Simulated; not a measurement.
We consider rock-salt ScN, described by PBE-D3(BJ) (plane waves, PAW).

The input as run:

Input:
```yaml
crystal:
  lattice:
    - [0.0, 2.2503814737, 2.2503814737]
    - [2.2503814737, 0.0, 2.2503814737]
    - [2.2503814737, 2.2503814737, 0.0]
  atoms:
    - { symbol: Sc, position: [0.0, 0.0, 0.0] }
    - { symbol: N, position: [0.5, 0.5, 0.5] }
basis:
  ecutwfc: 520
  ecutrho_ratio: 4
  xc_grid: 2
kpoints:
  mp_grid: { grid: [14, 14, 14] }
hamiltonian:
  xc: pbe
  dispersion: d3bj
  pseudopotentials: { kind: paw }
scf:
  occupations: { method: fermi_dirac, width: 0.01 }
  convergence: { dr2_threshold: 0.0000000002 }
output:
  forces: true
  stress: true
  eigenvalues: true
```

Output (set-up and result lines):

```
Crystal: 2 atoms, lattice volume = 22.793 Å³
Basis set: ecut = 520 eV, 609 PW (Γ), exchange–correlation on 48×48×48 points (8 copies of the dense FFT grid, shifted against one another)
Bands: 12, of which v1, the nominal top of the filled ones, is band 8 counted from 1 (7 counted from 0)
Symmetry: 48 space group operations
Space group: Fm-3m (ITA 225), of the structure as read, at distance tolerance 2.8e-5 Å
k-points: 104 of 2744
Functional: x = pbe(κ = 0.804, μ = 0.2195149727645171), c = pbe(β = 0.06672455060314922)
SCF iter   1: F=—  HF=-2524.367715 eV  |F-HF|=—  |Δ(HF+E_count)|=         —  Δρ=1.79e-3  dr2=7.06e-4
SCF iter   2: F=—  HF=-2524.367105 eV  |F-HF|=—  |Δ(HF+E_count)|=   6.10e-4  Δρ=9.85e-4  dr2=2.42e-4
  ...
SCF iter   5: F=—  HF=-2524.367088 eV  |F-HF|=—  |Δ(HF+E_count)|=   1.36e-8  Δρ=2.88e-6  dr2=7.33e-10
SCF iter   6: F=-2524.367088 eV  HF=-2524.367088 eV  |F-HF|=2.82e-11  |Δ(HF+E_count)|=  7.92e-10  Δρ=5.16e-7  dr2=2.69e-11
SCF 1 converged in 6 iterations: F = -2524.367088 eV  dr2 = 2.69e-11
SCF converged after 6 iterations
Free energy (F): -2524.367088 eV
Internal energy: -2524.367066 eV  (E = F + TS)
E sigma→0 (E₀):  -2524.367077 eV
Fermi energy:    12.574792 eV
--- Forces (eV/Å), atoms counted from 1 ---
  atom   1  Sc    -0.00000000     0.00000000     0.00000000
  atom   2  N      0.00000000    -0.00000000     0.00000000
--- Stress (GPa, compression-positive) ---
       -3.971668      -0.000000       0.000000
       -0.000000      -3.971668       0.000000
       -0.000000      -0.000000      -3.971668
  P = ⅓ Tr σ = -3.9717 GPa (-39.717 kbar)
```

The cell is one volume of an energy–volume scan, off the minimum.

Note: the gap of the solid is closed in this run. Note: the run finds no gap at this volume, although the solid has one.

The program is a code for electronic structure.
